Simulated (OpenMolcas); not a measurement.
# One shape, several levels: PH2 (SMILES [PH2])

Aim: a comparison of 4 runs (UHF/3-21G, UPBE0/3-21G, ROMP2/3-21G, ROCCSD(T)/3-21G) of PH2. 

The results are computed with OpenMolcas 26.06.

1 further run of the same task is left out (set aside as unsound or not needed).

### Step 1. The structure to begin with

PH2: 3 atoms, total charge 0, spin state doublet. As SMILES, `[PH2]`. The P1–H3 distance was set to 1.740 Å, away from the relaxed value.

Bond lengths: P1–H2 1.392 Å. A long bond or contact: P1–H3 1.740 Å.

### Step 2. The energy at UHF/3-21G (run 1)

Contents of job.inp:

```
&GATEWAY
BasLib=$CurrDir
Coord
3
angstrom
P        0.799546      -0.197296       0.422103
H        0.396586       1.132814       0.341843
H       -0.625980      -0.724620      -0.425100
Basis=3-21G
Group=NoSym
&SEWARD
&SCF
UHF
Spin=2
Thresholds=1e-10 1e-07 1e-07 1e-05
PrOrbitals=1 1
```

The basis set 3-21G is read from a file made from the Basis Set Exchange's data (not shown).

Command:

```sh
$ export MOLCAS_MEM=1860
$ pymolcas job.inp > job.log
```

The log of the run:

```text
--- Start Module: gateway ---
[...]
--- Stop Module: gateway /rc=_RC_ALL_IS_WELL_ ---
--- Start Module: seward ---
[...]
      Basis functions           17
--- Stop Module: seward /rc=_RC_ALL_IS_WELL_ ---
--- Start Module: scf ---
[...]
       Convergence after  15 Iterations
[...]
::    Total SCF energy                               -340.0979647358
[...]
      Total spin, S                                     0.5192302329
[...]
      Total electronic charge=   17.000000
      Total            charge=   -0.000000
[...]
      Dipole Moment (debye):
      Origin of the operator (angstrom)=    0.7437   -0.1728    0.3938
                   X= -4.7362E-01               Y=  7.6304E-01               Z= -1.8048E-01           Total=  9.1603E-01
      Quadrupole Moment (debye*angstrom):
[...]
--- Stop Module: scf /rc=_RC_ALL_IS_WELL_ ---
[...]
```

Run time: 1.5 s. Hardware: 1 thread of Arm Neoverse V2, shared host; peak memory 0.37 GiB.

### Step 3. The energy at UPBE0/3-21G (run 2)

Contents of job.input:

```
&GATEWAY
BASLIB = $CurrDir
COORD
3
angstrom
P        0.799546      -0.197296       0.422103
H        0.396586       1.132814       0.341843
H       -0.625980      -0.724620      -0.425100
BASIS = 3-21G
GROUP = NoSym
&SEWARD
GRIDINPUT
Grid=UltraFine
End of Grid
&SCF
UHF
SPIN = 2
KSDFT = PBE0
THRESHOLDS = 1e-10 1e-07 1e-07 1e-05
PRORBITALS = 1 1
```

The basis set 3-21G is read from a file made from the Basis Set Exchange's data (not shown).

Command:

```sh
$ export MOLCAS_MEM=1860
$ pymolcas job.input > job.log
```

The log of the run:

```text
--- Start Module: gateway ---
[...]
--- Stop Module: gateway /rc=_RC_ALL_IS_WELL_ ---
--- Start Module: seward ---
[...]
      Basis functions           17
--- Stop Module: seward /rc=_RC_ALL_IS_WELL_ ---
--- Start Module: scf ---
[...]
       Convergence after  12 Iterations
[...]
::    Total KS-DFT energy                            -340.5941526110
[...]
      Total spin, S                                     0.5021733026
[...]
      Total electronic charge=   17.000000
      Total            charge=   -0.000000
[...]
      Dipole Moment (debye):
      Origin of the operator (angstrom)=    0.7437   -0.1728    0.3938
                   X= -6.2076E-01               Y=  7.9539E-01               Z= -2.5859E-01           Total=  1.0416E+00
      Quadrupole Moment (debye*angstrom):
[...]
--- Stop Module: scf /rc=_RC_ALL_IS_WELL_ ---
[...]
```

Wall time 3.6 s (1 thread of Arm Neoverse V2, shared host); peak memory 0.37 GiB.

Run 3 isn't shown in full; the table further down has it.

### Step 4. A single-point energy at ROCCSD(T)/3-21G (run 4)

Contents of job.input:

```
* H2P CCSD(T)

&GATEWAY
 BasLib=$CurrDir
 Coord
 3
 angstrom
 P        0.799546      -0.197296       0.422103
 H        0.396586       1.132814       0.341843
 H       -0.625980      -0.724620      -0.425100
 Basis=3-21G
 Group=NoSym

&SEWARD

&SCF
 UHF
 Spin=2
 Thresholds=1e-10 1e-07 1e-07 1e-05
 PrOrbitals=1 1

&RASSCF
 FileOrb=$Project.UnaOrb
 Spin=2
 Nactel=1 0 0
 Inactive=8
 Ras2=1
 OutOrbitals=Canonical
 OrbListing=Nothing

&MOTRA
 JobIph
 Frozen=5

&CCSDT
 CCT
 Triples=3
 Iterations=80
 Accuracy=1e-08
 Extrapolation=5 4
```

The basis set 3-21G is read from a file made from the Basis Set Exchange's data (not shown).

Command:

```sh
$ export MOLCAS_MEM=1860
$ pymolcas job.input > job.log
```

The log of the run:

```text
--- Start Module: gateway ---
[...]
--- Stop Module: gateway /rc=_RC_ALL_IS_WELL_ ---
[...]
      Basis functions           17
[...]
       Convergence after  15 Iterations
[...]
::    Total SCF energy                               -340.0979647358
[...]
      Total spin, S                                     0.5192302329
[...]
      Number of active orbitals                  1
[...]
      Spin quantum number                      0.5
[...]
      Active orbitals                            1
[...]
      Number of CSFs                             1
[...]
      Number of root(s) required                 1
[...]
      Convergence after  6 iterations
[...]
      printout of CI-coefficients larger than  0.05 for root  1
      energy=    -340.095640
      conf/sym  1     Coeff  Weight
             1  u   1.00000 1.00000
      Natural orbitals and occupation numbers for root  1
      sym 1:   1.000000
      ************************************************************************************************************************
      *                                                    Final results                                                     *
[...]
::    RASSCF root number  1 Total energy:   -340.09563975
[...]
      Total electronic charge=   17.000000
      Total            charge=   -0.000000
[...]
      Dipole Moment (debye):
      Origin of the operator (angstrom)=    0.7437   -0.1728    0.3938
                   X= -4.3846E-01               Y=  7.5906E-01               Z= -1.6142E-01           Total=  8.9133E-01
      Quadrupole Moment (debye*angstrom):
[...]
--- Start Module: motra ---
[...]
      *** WARNING: Default frozen orbitals is overwritten by user input.
      *** Default values:   5
[...]
--- Stop Module: motra /rc=_RC_ALL_IS_WELL_ ---
--- Start Module: ccsdt ---
[...]
      Convergence after                    17  Iterations
      Total energy (diff) :    -340.17054310       0.00000000
[...]
 METHOD                       : CCSD+T(CCSD)+<T3(1)WT1>+<T3(1)UT2> = CCSD(T)
[...]
       CCSD     =      -340.1705431023136
[...]
--- Stop Module: ccsdt /rc=_RC_ALL_IS_WELL_ ---
[...]
```

It took 2.2 s on 1 thread of Arm Neoverse V2, shared host; peak memory 0.37 GiB.

### Step 5. Overview of the runs

```tsv
run	level	integration grid	frozen core orbitals	energy (Eh)	wall time
1	UHF/3-21G	–	–	-340.097965	1.5 s
2	UPBE0/3-21G	UltraFine	–	-340.594153	3.6 s
3	ROMP2/3-21G	–	5	-340.150533	2.1 s
4	ROCCSD(T)/3-21G	–	5	-340.171266	2.2 s
```

### Step 6. Results

```
             quantity          value
  run 4: total energy  -340.17127 Eh
run 4: (T) correction      -0.72 mEh
```

All runs together took 9.4 s, the longest 3.6 s.
